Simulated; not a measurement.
Start from `COC(N)(F)F` and change one atom or group to get `C=NC(N)(F)F`.

PBE0-D4/def2-TZVP geometries, multiplicity 1. Each molecule was computed in one conformer, which needn't be the lowest.

```json
{"property": "HOMO energy (PBE0/def2-TZVPP) / eV", "`COC(N)(F)F`": "-8.37"}
{"property": "size of the dipole moment (B3LYP/def2-TZVPP) / D", "`COC(N)(F)F`": "2.24"}
{"property": "size of the dipole moment (ωB97M-V/def2-TZVPP) / D", "`COC(N)(F)F`": "2.24"}
{"property": "LUMO energy (B3LYP/def2-TZVPP) / eV", "`COC(N)(F)F`": "0.80"}
{"property": "LUMO energy (PBE0/def2-TZVPP) / eV", "`COC(N)(F)F`": "1.19"}
{"property": "HOMO energy (B3LYP/def2-TZVPP) / eV", "`COC(N)(F)F`": "-8.10"}
```

Question: What does the change do to each property? (Estimate.)

Answer: the program gave:
```csv
property,`C=NC(N)(F)F`,shift
HOMO energy (PBE0/def2-TZVPP) / eV,-8.16,0.21
size of the dipole moment (B3LYP/def2-TZVPP) / D,1.15,-1.09
size of the dipole moment (ωB97M-V/def2-TZVPP) / D,1.14,-1.10
LUMO energy (B3LYP/def2-TZVPP) / eV,-1.31,-2.11
LUMO energy (PBE0/def2-TZVPP) / eV,-1.03,-2.22
HOMO energy (B3LYP/def2-TZVPP) / eV,-7.92,0.18
```

With PBE0 the HOMO rises by 0.21 eV and the LUMO falls by 2.22 eV, so the gap narrows by about 2.43 eV. PBE moves the HOMO by 0.16 eV and ωB97M-V by 0.26 eV. Dipoles are sizes alone; their direction can turn.

B3LYP here is the variant with VWN-RPA as its local correlation; programs differ in this.

Positive LUMOs are unbound, so they and the gaps depend on the basis.

Wall-clock times of runs on species here (10 to 11 atoms): PBE0-D4/def2-TZVPP single point (2 runs), 2.4 to 2.9 s each; wB97M-V/def2-TZVPP single point (2 runs), 9 to 9.5 s each; PBE0-D4/def2-TZVP relaxation (2 runs), 26 to 34 s each. They ran on 4 threads of Arm Neoverse V1 or Intel Xeon Platinum 8259CL. The hosts were shared, and the program was a development build.
